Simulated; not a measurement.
Input (PBE0/STO-3G):

Input:
```yaml
crystal:
  periodic: [false, false, false]
  atoms:
    - {symbol: C, position_ang: [0.00340085, 0.10411341, 0.84463058]}
    - {symbol: C, position_ang: [-0.00316901, 0.02839917, -0.68472531]}
    - {symbol: H, position_ang: [-0.87168362, -0.45775013, 1.22954120]}
    - {symbol: H, position_ang: [0.88597729, -0.45133029, 1.22167274]}
    - {symbol: H, position_ang: [-0.00176189, -0.97997600, -1.19312952]}
    - {symbol: H, position_ang: [-0.88238004, 0.54379300, -1.10483906]}
    - {symbol: H, position_ang: [0.86845721, 0.55018792, -1.11267697]}
basis:
  gaussian:
    orbitals: STO-3G
hamiltonian:
  xc: {name: PBE0}
total_charge: -1
```

End of the output:

```
Functional definition: PBE0
integrals: 0.01 GiB planned
203 factors; integrals over basis functions are off by at most 3.5e-5 eV
mean field: 0.05 GiB planned
mean field evaluation 1: about -2118.9454 eV, gradient 1.9e1 eV
mean field evaluation 2: about -2119.2839 eV, gradient 1.7e1 eV
mean field evaluation 4: about -2120.0951 eV, gradient 1.4e-1 eV
mean field evaluation 8: about -2120.0754 eV, gradient 2.7e-4 eV
mean field -2120.07536389 eV, -77.9113325843 hartree, gradient 3.3e-5 eV, S^2 0.000000; 0 other end points of the search recorded, 0 dependent functions left out
reference -2120.07537579 eV, -77.9113330217 hartree; 9, 9 occupied and 6, 6 virtual orbitals, 203 factors
Total energy: -2120.07537579 eV, -77.9113330217 hartree
```
